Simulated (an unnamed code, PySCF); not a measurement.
Breaking the C1–S2 bond in CH4S (SMILES CS) (multiplicity 1 held, fragments rigid). Energies count from the point at 1.823 Å.
Geometry at that point (charge 0, multiplicity 1):
```xyz
6

C     -1.070    -0.435     0.078
S      0.585     0.319    -0.054
H     -1.214    -0.904     1.049
H     -1.783     0.381    -0.027
H     -1.241    -1.156    -0.718
H      1.294    -0.812     0.096
```

R- and RO- levels are restricted; in cc, def2 and unpolarised 6-31G sets they are followed outwards from rest. Unrestricted levels (U-) break spin symmetry where that is lower. Active spaces are followed from a long bond inwards. Levels need not reach the same state.

Frozen-core correlation. Rows in 6-31G* carry no dispersion term and start afresh at each structure (6-31G* with six Cartesian d functions). MP2/6-31G* freezes PySCF's default core.

Programs: unnamed code (Gaussian basis) for Hartree–Fock, density functionals and correlated methods; PySCF for 6-31G* rows. Values without a source in brackets are computed.

Energies in kcal/mol.

```
R (Å)  U-B3LYP/cc-pV(T+d)Z  R-MP2/6-31G*  R-SCS-MP2/cc-pV(T+d)Z  FIC-NEVPT4(SD) on CASSCF(4,3)/cc-pV(T+d)Z  FIC-MRCISD+Q on CASSCF(4,3)/cc-pV(T+d)Z
-----  -------------------  ------------  ---------------------  -----------------------------------------  ---------------------------------------
1.458                 56.3          61.2                   57.7                                       58.4                                     58.2
1.641                 10.2          10.7                   10.0                                       10.8                                     10.4
1.823                  0.0           0.0                    0.0                                        0.0                                      0.0
2.005                  5.5           6.9                    6.6                                        5.6                                      6.0
2.188                 17.4          20.7                   19.8                                       17.6                                     18.3
2.461                 38.0          44.0                   42.5                                       37.8                                     38.8
2.735                 57.1          65.1                   63.1                                       54.9                                     55.8
3.190                 73.2          91.1                   88.2                                       71.8                                     72.7
3.646                 78.5         105.6                  101.7                                       78.3                                     79.1
4.193                 80.5         110.6                  105.1                                       80.6                                     81.3
4.922                 81.1         102.5                   94.4                                       81.2                                     82.0
5.834                 81.2          78.7                   68.9                                       81.3                                     82.1
```

Doubts at one or more of the structures used: a spin-contaminated determinant (U-B3LYP/cc-pV(T+d)Z); a restricted determinant that unrestricted orbitals would lower (R-MP2/6-31G*, R-SCS-MP2/cc-pV(T+d)Z); active orbitals that take no part (FIC-NEVPT4(SD) on CASSCF(4,3)/cc-pV(T+d)Z, FIC-MRCISD+Q on CASSCF(4,3)/cc-pV(T+d)Z).

The unnamed code is a first-principles code.
